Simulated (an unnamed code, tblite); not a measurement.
Isomers of C$_{6}$ (singlet), found by a short tight-binding search and relaxed with PBE0-D4/def2-SVP in the unnamed code.

The xTB rows come from tblite. Correlated methods freeze 6 core orbitals.

Run but left out: HF/def2-TZVPP (A: restricted singlet, unstable towards broken spin symmetry); PBE-QIDH/def2-TZVP (A: restricted singlet, unstable in another Hartree–Fock run and untested here).

A further structure is left out (at the level of its geometry, restricted singlet, unstable towards broken spin symmetry at other levels and untested here); at PBE0-D4/def2-TZVP its energy lies 1.06 eV above the lowest shown.

A: The restricted singlet is unstable towards broken spin symmetry in Hartree–Fock (as tested in another run); at PBE-D4/def2-TZVP, r2SCAN-D4/def2-TZVP, r2SCANh-D4/def2-TZVP, PBE0-D4/def2-TZVP this wasn't settled. At CCSD(T)/def2-TZVPP T1 of the charge 0 singlet is large (up to 0.026), so the single-reference result is doubtful. At CCSD(T)/def2-TZVPP the restricted singlet (for correlated methods, its reference) is unstable: a solution with broken spin symmetry lies lower. B: At CCSD(T)/def2-TZVPP T1 of the charge 0 singlet is large (up to 0.034), so the single-reference result is doubtful.

Other spin states weren't relaxed.

A:

```xyz
6

C    -0.0433    0.9291   -1.5184
C    -0.7813   -0.2846    0.6248
C     0.8134   -0.4065    0.5047
C     0.7813    0.2846   -0.6248
C    -0.8135    0.4066   -0.5047
C     0.0433   -0.9291    1.5184
```

B:

```xyz
6

C    -0.161    1.189   -0.859
C    -0.572    0.859    0.358
C     0.119   -0.881    0.636
C     0.772   -1.160   -0.484
C    -0.611   -0.029    1.342
C     0.453    0.021   -0.994
```

**Question.** Estimate their order by electronic energy at PBE0-D4/def2-TZVP, counted from the lowest.

**Answer.** B (0.0) < A (162.8), in kJ/mol.

**Question.** Do the other levels pick the same lowest one?

**Answer.** All that were run do. Energies above each level's lowest (kJ/mol):

```tsv
level	A	B
GFN1-xTB	95.4	0.0
GFN2-xTB	74.0	0.0
PBE-D4/def2-TZVP	166.7	0.0
r2SCAN-D4/def2-TZVP	169.9	0.0
r2SCANh-D4/def2-TZVP	167.9	0.0
PBE0-D4/def2-TZVP	162.8	0.0
MP2/def2-TZVPP	139.4	0.0
CCSD/def2-TZVPP	170.8	0.0
CCSD(T)/def2-TZVPP	172.9	0.0
```
Point groups (tolerance 0.1 Å): A D2h, B D3h. Lower isomers may exist.

Wall-clock times with 6 atoms in the input: PBE-D4/def2-TZVP single point in the unnamed code (2 runs), 2.6 to 2.7 s each on 2 threads; PBE0-D4/def2-TZVP single point in the unnamed code (2 runs), 2.9 to 3 s each on 2 threads; r2SCAN-D4/def2-TZVP single point in the unnamed code (2 runs), 4.5 to 4.6 s each on 2 threads; r2SCANh-D4/def2-TZVP single point in the unnamed code (2 runs), 4.8 to 5 s each on 2 threads; CCSD(T)/def2-TZVPP single point in the unnamed code (2 runs), 62 to 66 s each on 2 threads. They ran on Arm Neoverse V1. The times give a sense of scale, and aren't a controlled comparison. The hosts were shared with other jobs. The unnamed code was a development build.
